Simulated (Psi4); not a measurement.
# CH2N (SMILES C=[N]) at UPBE/cc-pVDZ (sweep point 4)

What is the vertical ionisation energy of CH2N at UPBE/cc-pVDZ (sweep point 4)? The job is set up through a Python script.

The calculation is run with Psi4 1.11.

4 further runs of the same task are left out: 4 set aside as unsound or not needed.

## Step 1: The system as given

CH2N has 4 atoms, charge 0, and is taken as a doublet. As SMILES, `C=[N]`. Geometry: relaxed at PBE0-D4/def2-TZVP.

Bond lengths: C1–N2 1.237 Å, C1–H3 1.099 Å, C1–H4 1.099 Å. Angles: N2–C1–H3 121.4°, N2–C1–H4 121.4°, H3–C1–H4 117.1°.

## Step 2: A single-point energy at UPBE/cc-pVDZ (sweep point 4)

Input file ch2n.py:

```python
import psi4

psi4.set_memory('1600 MB')
psi4.set_num_threads(1)
psi4.set_output_file('output.dat', False)

m = psi4.geometry("""
0 2
C     -0.013600    -0.011010    -0.014470
N      0.727340     0.588370     0.773760
H     -0.870960     0.487800    -0.486820
H      0.157230    -1.065160    -0.272460
symmetry c1
""")

psi4.set_options({
    'basis': 'cc-pVDZ',
    'reference': 'uks',
    'puream': True,
    'scf_type': 'pk',
    'dft_radial_points': 99,
    'dft_spherical_points': 590,
    'd_convergence': 1e-05,
    'e_convergence': 1e-05,
    'maxiter': 100,
})

e_tot = psi4.energy('pbe')
print(f'total energy {e_tot:.8f} hartree = {e_tot * 27.211386:.5f} eV')
```

The run is started by

```sh
$ python ch2n.py
```

output.dat:

```text
[...]
  Running in c1 symmetry.
[...]
  Nuclear repulsion =   27.668170221788053
[...]
  Multiplicity = 2
[...]
  Nalpha       = 8
  Nbeta        = 7
[...]
    Number of basis functions: 38
[...]
   @UKS iter   1:   -93.72804222950850   -2.99656e-01   1.27179e-02 DIIS/ADIIS
[...]
   @UKS iter   7:   -93.86551408774183   -3.26126e-06   9.40591e-06 DIIS
[...]
   @S^2 Observed:                7.565988716E-01
[...]
    Orbital Energies [Eh]
    ---------------------
    Alpha Occupied:
       1A    -14.023445     2A     -9.940818     3A     -0.835449
       4A     -0.543521     5A     -0.439969     6A     -0.321337
       7A     -0.311833     8A     -0.211987
    Alpha Virtual:
       9A     -0.046701    10A      0.048118    11A      0.109480
      12A      0.195232    13A      0.417975    14A      0.433990
      15A      0.504477    16A      0.562373    17A      0.574336
      18A      0.667195    19A      0.736044    20A      0.756165
      21A      0.767878    22A      0.865905    23A      1.081464
      24A      1.222991    25A      1.344525    26A      1.353465
[...]
  @UKS Final Energy:   -93.86551408774183
   => Energetics <=
    Nuclear Repulsion Energy =             27.6681702217880527
    One-Electron Energy =                -180.9193970076354390
    Two-Electron Energy =                  72.2595410940445220
    DFT Exchange-Correlation Energy =     -12.8738283959389630
    Empirical Dispersion Energy =           0.0000000000000000
    VV10 Nonlocal Energy =                  0.0000000000000000
    Total Energy =                        -93.8655140877418290
[...]
 Multipole Moments:
 ------------------------------------------------------------------------------------
     Multipole            Electronic (a.u.)      Nuclear  (a.u.)        Total (a.u.)
 ------------------------------------------------------------------------------------
 L = 1.  Multiply by 2.5417464519 to convert [e a0] to [Debye]
 Dipole X            :          0.7743361           -1.2927458           -0.5184097
 Dipole Y            :          0.6263731           -1.0457387           -0.4193657
 Dipole Z            :          0.8237504           -1.3752480           -0.5514976
 Magnitude           :                                                    0.8653125
[...]
```

The script printed:

```text
total energy -93.86551409 hartree = -2554.21074 eV
```

Wall time 7.5 s (1 thread of Intel Xeon at 2.70GHz, shared host); peak memory 0.49 GiB.

## Step 3: The singlet cation

Input file run.py:

```python
import psi4

psi4.set_memory(1600000000)
psi4.set_num_threads(1)
psi4.set_output_file('output.dat', False)

molecule = psi4.geometry("""
1 1
C     -0.013600    -0.011010    -0.014470
N      0.727340     0.588370     0.773760
H     -0.870960     0.487800    -0.486820
H      0.157230    -1.065160    -0.272460
symmetry c1
""")

options = {'basis': 'cc-pVDZ', 'puream': True, 'scf_type': 'pk', 'dft_radial_points': 99, 'dft_spherical_points': 590, 'd_convergence': 1e-05, 'e_convergence': 1e-05}
psi4.set_options(options)

e, wfn = psi4.energy("PBE", molecule=molecule, return_wfn=True)
print(f'PBE energy: {e:.10f} Eh')
```

The run is started by

```sh
$ python run.py
```

output.dat:

```text
[...]
  Running in c1 symmetry.
[...]
  Nuclear repulsion =   27.668170221788053
[...]
  Multiplicity = 1
[...]
  Nalpha       = 7
  Nbeta        = 7
[...]
    Number of basis functions: 38
[...]
   @RKS iter   1:   -93.42547357879218    2.91223e-03   9.31561e-03 ADIIS/DIIS
[...]
   @RKS iter   7:   -93.48478830705939   -2.18713e-07   5.31217e-07 DIIS
[...]
    Orbital Energies [Eh]
    ---------------------
    Doubly Occupied:
       1A    -14.457449     2A    -10.300410     3A     -1.203551
       4A     -0.883671     5A     -0.781315     6A     -0.676331
       7A     -0.660137
[...]
  @RKS Final Energy:   -93.48478830705939
   => Energetics <=
    Nuclear Repulsion Energy =             27.6681702217880527
    One-Electron Energy =                -175.4426111992782467
    Two-Electron Energy =                  66.7658263660030116
    DFT Exchange-Correlation Energy =     -12.4761736955722053
    Empirical Dispersion Energy =           0.0000000000000000
    VV10 Nonlocal Energy =                  0.0000000000000000
    Total Energy =                        -93.4847883070593895
[...]
 Multipole Moments:
 ------------------------------------------------------------------------------------
     Multipole            Electronic (a.u.)      Nuclear  (a.u.)        Total (a.u.)
 ------------------------------------------------------------------------------------
 L = 1.  Multiply by 2.5417464519 to convert [e a0] to [Debye]
 Dipole X            :          0.5246030           -1.2927458           -0.7681427
 Dipole Y            :          0.4243690           -1.0457387           -0.6213697
 Dipole Z            :          0.5580840           -1.3752480           -0.8171640
 Magnitude           :                                                    1.2821469
[...]
```

Standard output:

```text
PBE energy: -93.4847883071 Eh
```

Wall time 7.5 s (1 thread of Intel Xeon at 2.70GHz, shared host); peak memory 0.49 GiB.

## Step 4: Results

Level: UPBE/cc-pVDZ (sweep point 4).

| quantity | value |
| --- | --- |
| doublet CH2N: total energy | -93.86551 Eh |
| doublet CH2N: dipole moment | 2.20 D |
| doublet CH2N: HOMO energy (highest over α and β) | -5.77 eV |
| doublet CH2N: LUMO energy (lowest over α and β) | -3.47 eV |
| doublet CH2N: ⟨S²⟩ | 0.757 |
| singlet cation: total energy | -93.48479 Eh |
| singlet cation: HOMO energy | -17.96 eV |
| singlet cation: LUMO energy | -14.88 eV |
| singlet cation: HOMO–LUMO gap | 3.08 eV |
| vertical ionisation energy (to the singlet cation) | 10.360 eV |

The vertical ionisation energy comes to 10.36 eV (239 kcal/mol). Only the singlet of the ionised species was computed; a triplet could lie lower.
